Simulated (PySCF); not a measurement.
Species: tetrahydrothiophene, C4H8S.
Bonds: C1–C2, C2–C3, C3–S4, S4–C5, C1–C5. Hydrogens: H6, H7 on C1; H8, H9 on C2; H10, H11 on C3; H12, H13 on C5.

Method: TDDFT wB97X-D/def2-SVPD, vertical, gas phase, core orbitals frozen in the response in PySCF 2.14.0, density-fitted response routines. The structure is a single GFN2-xTB conformer in the gas phase; no vibrational or solvent corrections.

Broadening: Gaussians 0.4 eV wide at half height, area fixed by f = 4.319×10⁻⁹ ∫ε dν̃. The width is an assumption, not a result. The curve ends short of the highest state used, and states not computed would add to its high-energy end.

(λ (nm), ε (L mol⁻¹ cm⁻¹)): (168.1, 54), (170.9, 68), (173.7, 165), (176.5, 540), (179.3, 1313), (182.2, 2165), (185.0, 2422), (187.8, 2047), (190.6, 1596), (193.4, 1576), (196.2, 1982), (199.0, 2384), (201.9, 2352), (204.7, 1845), (207.5, 1161), (210.3, 594), (213.1, 251), (215.9, 89), (218.7, 27), (221.6, 7), (224.4, 1), (227.2, 0), (230.0, 0), (232.8, 0), (235.6, 0), (238.5, 0), (241.3, 0), (244.1, 0), (246.9, 0), (249.7, 0), (252.5, 0), (255.3, 0), (258.2, 0), (261.0, 0), (263.8, 0), (266.6, 0)

(1) Locate the maxima and give the states behind the curve.

(2) Coming from long wavelengths, where does ε first pass 100 L mol⁻¹ cm⁻¹?

(3) On this curve, what absorbance would a 10⁻³ mol/L sample give at 193 nm over a 1 cm path?

Answers

(1) 200 nm (6.19 eV), ε about 2400, made up of S2 (96%); 185 nm (6.72 eV), ε about 2400, made up of S4 (96%) (ε in L mol⁻¹ cm⁻¹; maxima over ε = 5, shares over 10%). At its high-energy end, 7.38 eV, the curve is still rising (ε about 54, from S5 and S7). The states used: S1 5.25 eV (f 0.0000); S2 6.18 eV (f 0.035); S3 6.46 eV (f 0.0040); S4 6.73 eV (f 0.035); S5 7.29 eV (f 0.0007); S6 7.83 eV (f 0.0013); S7 7.96 eV (f 0.031); S8 7.98 eV (f 0.0034).

(2) At about 216 nm (5.75 eV), 0.50 eV above S1.

(3) 193 nm is 6.424 eV, where ε is about 1500 L mol⁻¹ cm⁻¹, so A = ε c l ≈ 1.5 (Beer–Lambert, with the gas-phase spectrum and the assumed width).

The TDDFT wB97X-D/def2-SVPD run behind this (13 atoms in its input) took 21 s on one thread (processor not recorded).
